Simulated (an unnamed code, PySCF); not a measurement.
Species: sum formula HSO (charge 0, doublet). It need not be the lowest isomer of its formula. 
Coordinates optimised at B3LYP-D3(BJ)/def2-TZVP (unnamed code):
```
S
O 1 1.5055
H 1 1.3768 2 104.45
```
Charge 0, spin multiplicity 2.


Quantity: enthalpy of formation at 298 K (from the atomisation energy, B3LYP-D3(BJ)/def2-TZVP harmonic zero-point and thermal terms from PySCF, and the atoms' enthalpies of formation in the G2/97 table; no spin-orbit terms, and no core term in the frozen-core levels), in kJ/mol. Valence correlation only, unless marked. UHF or UKS for open shells. No spin-orbit coupling. No relativistic terms. The coupled-cluster limit lacks core correlation, which all-electron functionals hold. CBS(X,Y): correlation extrapolated as X^-3; Hartree-Fock from the larger set.

```tsv
level	program	enthalpy of formation at 298 K (kJ/mol)	minus last row
r2SCAN-D4/def2-TZVPD	unnamed code + dftd4	-47.3	-23.1
PBE0-D3(BJ)/def2-TZVPD	unnamed code + dftd3	-26.7	-2.5
RI-MP2/def2-QZVPP	unnamed code	-18.3	5.9
SCS-MP2/aug-cc-pV(D+d)Z	unnamed code	73.7	97.9
CCSD/def2-QZVPP	unnamed code	22.7	46.9
CCSD(T)/def2-TZVPPD	unnamed code	12.0	36.2
CCSD(T)/CBS(aug-cc-pV(T+d)Z,aug-cc-pV(Q+d)Z)	unnamed code	-24.2	0.0
```
